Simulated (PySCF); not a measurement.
Gas-phase reaction: CH₃COOH + 3 CH₃OH = 5 H₂O + C₅H₆ (cyclopentadiene)

Computed with PySCF and rigid-rotor harmonic-oscillator thermochemistry at 1 bar. The comparison is the NASA 1993 polynomial table, which mixes measured and estimated data. † marks an energy on the PBE0/def2-TZVP geometry and frequencies; other levels use their own. MP2 freezes the core. 6-31G* has spherical d functions here. All species are closed-shell singlets. B3LYP is the form with VWN-RPA correlation. MP2 isn't extrapolated to the basis-set limit; its ΔH°(298 K) is 42.0 kJ in def2-SVP and -48.3 kJ in def2-TZVPP. The harmonic model lacks anharmonicity and excited electronic states, which grow with temperature; levels with a mode under 35 cm⁻¹ are left out. Internal rotation in CH₃COOH, CH₃OH is treated as a harmonic vibration of one conformer, which makes the entropy rough. The table's entry may be an old estimate for C₅H₆ (cyclopentadiene) (not checked at source).

| level | ΔH°(298 K), kJ | minus table | ΔG°(1000 K), kJ |
|---|---|---|---|
| table | -39.8 | - | -271.0 |
| B3LYP/6-31G* | 183.6 | 223.4 | -44.7 |
| MP2/def2-SVP† | 42.0 | 81.8 | -182.5 |
| PBE/def2-SVP | 130.8 | 170.6 | -96.7 |
| PBE0/def2-QZVP† | -0.7 | 39.1 | -225.2 |
| PBE0/def2-TZVP | 33.8 | 73.6 | -190.7 |
| r2SCAN/def2-TZVP† | 39.1 | 78.9 | -185.3 |
| ωB97X-V/def2-TZVP† | 53.4 | 93.2 | -171.0 |
